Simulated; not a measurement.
Reading a saddle point

A first-order saddle point of CH₃NOS, singlet, PBE0-D4/def2-TZVP, with one imaginary mode of 1643i cm⁻¹:

H1  (0.583, -1.530, -0.944)
O2  (-0.063, -1.400, 0.229)
C3  (0.072, -0.187, -0.117)
N4  (-0.378, 0.820, 0.626)
S5  (0.889, -0.093, -1.622)
H6  (-0.843, 0.619, 1.494)
H7  (-0.261, 1.771, 0.334)
(Å)

Computed with an electronic-structure code (basis: def2-TZVPP and def2-QZVPP); correlated methods freeze the cores. Extrapolation: Hartree–Fock as exp(−7.88 √X), correlation as X^−2.97.

Task: Which contacts change along the imaginary mode, and what lies on either side? (A judgement: the text doesn't fix the answer.)

Result: By the calculation: The step is CH₃NOS ([NH2][C]([OH])[S]) → CH₃NOS ([NH2][C]([O])[SH]). Shortening one way: H1–S5; lengthening the same way: H1–O2.
| pair | one side (Å) | saddle (Å) | other side (Å) |
| --- | --- | --- | --- |
| H1–S5 | 2.54 | 1.62 | 1.34 |
| H1–O2 | 0.97 | 1.35 | 2.54 |

Task: Which side is lower, and how far does the saddle lie above each? (An estimate is asked for; the value comes from the calculation.)

Result: Computed: The side with H1–S5 short is lower by 0.68 kcal/mol; the saddle lies 29.24 kcal/mol above it and 28.56 kcal/mol above the other (CCSD(T) at an estimated basis limit (MP2 extrapolated from triple and quadruple zeta, plus CCSD(T) − MP2 in triple zeta); electronic energies).

No T1 diagnostic of these runs exceeds 0.018.

Labels in which every atom is bracketed show which atoms are joined, not bond orders.

For scale, one of the runs: CCSD(T)/def2-TZVPP, 177 basis functions, launched by `dft run in.yaml --threads 2 --pin off --events-out ev --progress --plain --max-ram 4352MiB`. Hardware: 2 CPU threads of an Intel Xeon 6975P-C, shared host. Wall time 18 s; peak host memory 1.8 GiB.
